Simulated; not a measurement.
We consider HgS (P3₂21, No. 154), described by r²SCAN+rVV10 (PAW).

Settings: plane-wave cutoff 560 eV, 12×12×4 k mesh (along the axes of the cell as run), Fermi–Dirac smearing 0.01 eV, scalar-relativistic PAW data made under PBE.

Energies at three volumes about the minimum:

```json
[
 {"V (Å³/atom)": "23.371", "E − E_lowest (meV/atom)": "0.70"},
 {"V (Å³/atom)": "23.848", "E − E_lowest (meV/atom)": "0.00"},
 {"V (Å³/atom)": "24.325", "E − E_lowest (meV/atom)": "0.75"}
]
```

Q: Fit a parabola by hand: where is the minimum, and what is the bulk modulus?

A: Slopes: (0.00 − 0.70)/(23.848 − 23.371) = -1.468 and (0.75 − 0.00)/(24.325 − 23.848) = 1.572 meV/Å³. Curvature E″ = 2 × (1.572 − (-1.468))/(24.325 − 23.371) = 6.373 meV/Å⁶. From the middle of the first interval, the slope vanishes at V0 = 23.6095 − (-1.468)/6.373 = 23.840 Å³/atom. B = V0 E″ = 23.840 × 6.373 meV/Å³ × 0.1602 GPa per meV/Å³ = 24.3 GPa. The full Birch–Murnaghan fit to all volumes gives V0 = 23.825 Å³/atom and B0 = 24.6 GPa.

Shape and atoms are relaxed at each volume.

Note: the bulk modulus comes from volumes at which shape and atoms were relaxed.
